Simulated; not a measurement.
## Structure relaxation of YSi₃

These are results of DFT PBE, scalar-relativistic, plane waves, PAW, not measurements. Cutoff 420 eV, Γ-centred k mesh, Gaussian smearing, no spin polarisation in the final step.

YSi₃ was placed on the Li3N structure type (P6/mmm, No. 191), with Y in place of N, Si in place of Li, at a guessed volume.

```
CELL_PARAMETERS angstrom
4.30042 0.00000 0.00000
-2.15021 3.72427 0.00000
0.00000 0.00000 4.53864
ATOMIC_POSITIONS crystal
Y 0.00000 0.00000 0.00000
Si 0.00000 0.00000 0.50000
Si 0.33333 0.66667 0.00000
Si 0.66667 0.33333 0.00000
```

Cell and atoms relax at zero pressure; the relaxation can't lower the symmetry of the start. After a coarse first stage the cell is made exact in the group found at 0.06 Å.

Formation energies are uncorrected and refer to the elements' standard structures at the same level.

(1) Describe the relaxed structure.

(2) What are its volume, energy, density and gap?

## Answers

(1) It keeps P6/mmm (No. 191). The result has the Li3N structure. Conventional cell: a = 4.953 Å, c = 5.482 Å. Y has 8 Si at 2.74–2.86 Å; Si on Wyckoff site b (1 atom of the primitive cell) has 2 Y at 2.74 Å; Si on Wyckoff site c (2 atoms of the primitive cell) is coordinated by 3 Si at 2.86 Å and 3 Y at 2.86 Å.

```xyz
4
Lattice="4.9534 0.0000 0.0000 -2.4767 4.2897 0.0000 0.0000 0.0000 5.4815" Properties=species:S:1:pos:R:3 pbc="T T T"
Y     0.0000    0.0000    0.0000
Si    0.0000    0.0000    2.7408
Si    0.0000    2.8598    0.0000
Si    2.4767    1.4299    0.0000
```

(2) The volume per atom is 29.12 Å³ and the density is 2.47 g/cm³. The energy over the elements is 0.94 eV/atom. The gap on the 12×12×8 mesh is 0 eV (a metal).

The final run used a 12×12×8 mesh on its 4-atom cell and 0.10 eV smearing. For metals, differences of a few meV/atom aren't resolved. A structure relaxed within its symmetry needn't be a true minimum. The steps took of the order of 30 core-seconds in all.

Cost: 3 runs of about 0.51 core-minutes in all, on Intel Xeon 6975P-C (Granite Rapids) (shared hosts).